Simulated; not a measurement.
Input file:

```yaml
crystal:
  periodic: [false, false, false]
  atoms:
    - {symbol: Al, position_ang: [0.000000, 0.000000, -1.300600]}
    - {symbol: Al, position_ang: [0.000000, 0.000000, 1.300600]}
    - {symbol: H, position_ang: [0.000000, 1.465300, -1.892900]}
    - {symbol: H, position_ang: [0.000000, -1.465300, -1.892900]}
    - {symbol: H, position_ang: [0.000000, 1.465300, 1.892900]}
    - {symbol: H, position_ang: [0.000000, -1.465300, 1.892900]}
basis:
  gaussian: {orbitals: cc-pVDZ}
total_charge: 1
magnetization: {spin_polarized: false, initial_magnetization: 3}
correlation: {method: mp2, electrons: outside_noble_gas}
```

```sh
$ dft run in.yaml --threads 1 --pin off --events-out ev --progress --plain --max-ram 2393MiB
```

The program prints:

```
532 factors; integrals over basis functions are off by at most 8.4e-4 eV
mean field evaluation 1: about -13214.0966 eV, gradient 8.5e0 eV
mean field evaluation 2: about -13214.1004 eV, gradient 8.5e0 eV
mean field evaluation 4: about -13214.9706 eV, gradient 5.8e-1 eV
mean field evaluation 8: about -13214.9802 eV, gradient 5.7e-4 eV
mean field evaluation 16: about -13214.9802 eV, gradient 5.2e-5 eV
mean field evaluation 32: about -13215.8216 eV, gradient 7.4e-7 eV
mean field evaluation 64: about -13215.7671 eV, gradient 1.8e0 eV
mean field -13215.82158552 eV, -485.6724852621 hartree, gradient 7.3e-7 eV, S^2 3.750000; 9 other end points of the search recorded, 0 dependent functions left out
mean field evaluation 96: about -13215.1133 eV, gradient 3.1e0 eV
mean field evaluation 128: about -13216.0400 eV, gradient 6.2e-2 eV
10 core orbitals not correlated: weight in the atoms' cores, before any rotation towards them, 1.000 or more for the frozen orbitals, at most 0.000 for the correlated occupied ones
reference -13215.82158552 eV, -485.6724852621 hartree; 6, 3 occupied and 40, 43 virtual orbitals, 532 factors
second order -2.81021539 eV of doubles, -0.05496507 eV of singles
Total energy: -13218.68676598 eV, -485.7777787019 hartree
```

Ran on 1 thread of Arm Neoverse V1, shared host: 2.8 s wall, 0.19 GiB peak host memory.
